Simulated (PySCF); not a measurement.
Gas-phase reaction: ethylsilane + 2 C₅H₆ (cyclopentadiene) = Si + 4 C₃H₅ (allyl)

Energies from PySCF (xtb for GFN2), thermal terms from the rigid-rotor harmonic-oscillator model, ideal gas at 1 bar. S°(298 K) at PBE0/def2-TZVP differs from the NASA 1993 table for C₃H₅ (allyl) (-17 J/mol/K); whether the harmonic model or the table's entry is off was not settled. † marks an energy on the PBE0/def2-TZVP geometry and frequencies; other levels use their own. MP2 freezes the core. 6-31G* has spherical d functions here. Open shells (unrestricted): Si (multiplicity 3, electronic degeneracy 9), C₃H₅ (allyl) (multiplicity 2); the rest are closed-shell singlets. GFN2 has no spin-polarisation term. Spin-orbit splitting is ignored; it lowers the true energy and changes the entropy of Si. B3LYP is the form with VWN-RPA correlation. MP2 isn't extrapolated to the basis-set limit; its ΔH°(298 K) is 1007.8 kJ in def2-SVP and 1043.4 kJ in def2-TZVPP. The harmonic model lacks anharmonicity and excited electronic states, which grow with temperature; levels with a mode under 35 cm⁻¹ are left out. Internal rotation in ethylsilane is treated as a harmonic vibration of one conformer, which makes the entropy rough. Warning, point group unlike the PBE0 one: C₅H₆ (cyclopentadiene) (GFN2-xTB). Warning, spin contamination: C₃H₅ (allyl) (MP2/def2-SVP†, MP2/def2-TZVPP†).

ΔH° and ΔS° at 298 K: B3LYP/6-31G* 800 kJ, 355 J/K; BLYP/def2-TZVP† 750 kJ, 355 J/K; GFN2-xTB 1196 kJ, 343 J/K; MP2/def2-SVP† 1008 kJ, 355 J/K; MP2/def2-TZVPP† 1043 kJ, 355 J/K; PBE/def2-SVP 884 kJ, 355 J/K.

Problem. With the heat capacities included, give log10 K (1 bar) at 600, 1000, 1200, 1400, 2000 K from B3LYP/6-31G*, BLYP/def2-TZVP†, GFN2-xTB, MP2/def2-SVP†, MP2/def2-TZVPP†, PBE/def2-SVP.

Solution. 
| T (K) | B3LYP/6-31G* | BLYP/def2-TZVP† | GFN2-xTB | MP2/def2-SVP† | MP2/def2-TZVPP† | PBE/def2-SVP |
|---|---|---|---|---|---|---|
| 600 | -50.8 | -46.5 | -85.9 | -69.0 | -72.1 | -58.2 |
| 1000 | -22.8 | -20.2 | -44.2 | -33.7 | -35.6 | -27.3 |
| 1200 | -15.8 | -13.7 | -33.8 | -24.9 | -26.5 | -19.6 |
| 1400 | -10.8 | -9.0 | -26.3 | -18.7 | -20.0 | -14.2 |
| 2000 | -2.0 | -0.8 | -13.1 | -7.5 | -8.5 | -4.4 |
